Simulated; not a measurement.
Input (B3LYP-D3(BJ)/def2-TZVP):

Input:
```yaml
crystal:
  periodic: [false, false, false]
  atoms:
    - {symbol: O, position_ang: [0.19449915, 0.00896022, 0.10087393]}
    - {symbol: H, position_ang: [0.10539094, 0.80522250, -0.46974498]}
    - {symbol: H, position_ang: [0.12276189, -0.82492617, -0.41581287]}
    - {symbol: H, position_ang: [-0.43121222, 0.02791763, 0.85976032]}
basis:
  gaussian:
    orbitals: def2-TZVP
hamiltonian:
  xc: b3lyp
  dispersion: d3bj
total_charge: 1
relax: {f_tol: 0.002, max_steps: 150}
```

Output:

```
Functional definition: B3LYP
integrals: 0.00 GiB planned
283 factors; their error is unknown
mean field: 0.08 GiB planned
mean field evaluation 1: about -2073.1580 eV, gradient 1.0e2 eV
mean field evaluation 2: about -2056.9076 eV, gradient 1.3e2 eV
mean field evaluation 4: about -2088.1336 eV, gradient 2.2e-1 eV
mean field evaluation 8: about -2088.1329 eV, gradient 2.3e-3 eV
mean field -2088.13289166 eV, -76.7374683813 hartree, gradient 2.4e-5 eV, S^2 0.000000; 0 other end points of the search recorded, 0 dependent functions left out
the calculation of the forces begins
reference -2088.13300258 eV, -76.7374724574 hartree; 5, 5 occupied and 44, 44 virtual orbitals, 283 factors
relax step   1: F+E_penalty+E_count = -2088.16181637 eV  Δ(F+E_penalty+E_count) = +0.000e0 eV  max|allowed force component| = 2.007e-1 eV/Å  Δτ_max = 0.0000 Å  (22 SCF iters, accepted)
these checks for a lower state are left out or cut short: starts, cluster_reference, orbital_swaps, neighbouring_geometries, increment
integrals: 0.00 GiB planned
283 factors; their error is unknown
mean field: 0.08 GiB planned
mean field evaluation 16: about -2088.1342 eV, gradient 6.8e-5 eV
mean field -2088.13417298 eV, -76.7375154689 hartree, gradient 1.2e-5 eV, S^2 0.000000; 0 other end points of the search recorded, 0 dependent functions left out
the calculation of the forces begins
reference -2088.13428382 eV, -76.7375195421 hartree; 5, 5 occupied and 44, 44 virtual orbitals, 283 factors
relax step   2: F+E_penalty+E_count = -2088.16309559 eV  Δ(F+E_penalty+E_count) = -1.279e-3 eV  max|allowed force component| = 1.335e-1 eV/Å  Δτ_max = 0.0059 Å  (28 SCF iters, accepted)
these checks for a lower state are left out or cut short: starts, cluster_reference, orbital_swaps, neighbouring_geometries, increment
integrals: 0.00 GiB planned
283 factors; their error is unknown
mean field: 0.08 GiB planned
mean field -2088.13537364 eV, -76.7375595923 hartree, gradient 1.2e-5 eV, S^2 0.000000; 0 other end points of the search recorded, 0 dependent functions left out
the calculation of the forces begins
reference -2088.13548437 eV, -76.7375636616 hartree; 5, 5 occupied and 44, 44 virtual orbitals, 283 factors
relax step   3: F+E_penalty+E_count = -2088.16429059 eV  Δ(F+E_penalty+E_count) = -1.195e-3 eV  max|allowed force component| = 2.659e-2 eV/Å  Δτ_max = 0.0146 Å  (27 SCF iters, accepted)
these checks for a lower state are left out or cut short: starts, cluster_reference, orbital_swaps, neighbouring_geometries, increment
integrals: 0.00 GiB planned
283 factors; their error is unknown
mean field: 0.08 GiB planned
mean field evaluation 32: about -2088.1354 eV, gradient 1.2e-5 eV
mean field -2088.13540388 eV, -76.7375607037 hartree, gradient 1.2e-5 eV, S^2 0.000000; 0 other end points of the search recorded, 0 dependent functions left out
the calculation of the forces begins
reference -2088.13551455 eV, -76.7375647708 hartree; 5, 5 occupied and 44, 44 virtual orbitals, 283 factors
relax step   4: F+E_penalty+E_count = -2088.16432126 eV  Δ(F+E_penalty+E_count) = -3.066e-5 eV  max|allowed force component| = 1.913e-3 eV/Å  Δτ_max = 0.0008 Å  (28 SCF iters, accepted)
integrals: 0.00 GiB planned
283 factors; their error is unknown
mean field: 0.08 GiB planned
mean field -2088.13540388 eV, -76.7375607037 hartree, gradient 1.2e-5 eV, S^2 0.000000; 1 other end points of the search recorded, 0 dependent functions left out
the calculation of the forces begins
reference -2088.13551455 eV, -76.7375647708 hartree; 5, 5 occupied and 44, 44 virtual orbitals, 283 factors
Total energy: -2088.16443193 eV, -76.7386274646 hartree
Atom 0 at     0.175586     0.008571     0.092995 Å, force    -0.001125     0.000958     0.001207 eV/Å
Atom 1 at     0.112668     0.809868    -0.469687 Å, force     0.000898    -0.000626    -0.001628 eV/Å
Atom 2 at     0.130083    -0.829403    -0.415387 Å, force    -0.000461     0.001581     0.000742 eV/Å
Atom 3 at    -0.426897     0.028139     0.867155 Å, force     0.000688    -0.001913    -0.000321 eV/Å
Dipole moment:    -0.273400    -0.006620    -0.114204 e Å
```
